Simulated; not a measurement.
The input, for the program:

```yaml
crystal:
  periodic: [false, false, false]
  atoms:
    - {symbol: Ge, position_ang: [0.000000, 0.000000, 0.000000]}
    - {symbol: Al, position_ang: [0.000000, 0.000000, 2.466944]}
basis:
  gaussian: {orbitals: def2-SVP, point_charges: [{charge: -1.00, position_ang: [3.147, 0.902, 0.559]}]}
magnetization: {spin_polarized: false, initial_magnetization: 1}
correlation: {method: ccsd_t, frozen_orbitals: {Ge: 0}}
accuracy: high
```

```sh
$ dft run in.yaml --threads 1 --pin off --events-out ev --progress --plain --max-ram 2393MiB
```

One thing in this input was set wrong on purpose, beside settings that are merely unusual. What is the gravest fault, and what does the program do?

Wrong frozen-orbital counts. How the run ends: refused.
```
Error: "frozen_orbitals" has no count for Al
```

The CCSD(T)/def2-SVP run behind this (2 atoms in its input) lasted 0.06 s of wall time on one thread of Arm Neoverse N1. The host was shared, so the time is rough. The program was a development build.
